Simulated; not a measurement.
# Isomers of C3H8OS

2 of its isomers, all singlets with charge 0: A = `COCSC`; B = `COC(C)S`.

Shapes, held fixed at every level: PBE0-D4/def2-TZVP. Flexible molecules stand in one conformer, not always the lowest. Programs: an electronic-structure code.

Electronic energies in kJ/mol, without zero-point or thermal terms.

(1) From chemical knowledge, estimate the order of stability.

Answers

(1) B < A in rising energy, over a span of 18 kJ/mol, by CCSD(T)/CBS estimate. All levels agree on that. The B − A difference spans -31.8 to -13.0 kJ/mol over the levels. The CBS estimate extrapolates MP2 from def2-TZVPP and def2-QZVPP and adds CCSD(T) − MP2 in the triple-zeta set, cores frozen.

```csv
level,kind,B − A
HF/def2-SVP,Hartree–Fock,-25.2
PBE-D4/def2-TZVPP,GGA,-13.0
r2SCAN0-D4/def2-TZVPP,global hybrid,-16.4
wB97X-V/def2-TZVPP,range-separated hybrid,-15.8
CCSD(T)/def2-SVP,coupled cluster or CI,-31.8
CCSD/def2-TZVPP,coupled cluster or CI,-19.5
CCSD(T)/CBS estimate,coupled cluster or CI,-17.9
```

Cost: 12 of the runs behind this (inputs of 13 atoms) took 2.8 s to 4.4 min of wall time each (median 8.3 s), on 4 threads of Arm Neoverse V1 or Arm Neoverse V2 (where recorded). Some hosts were shared, so the times are rough. The program was a development build.
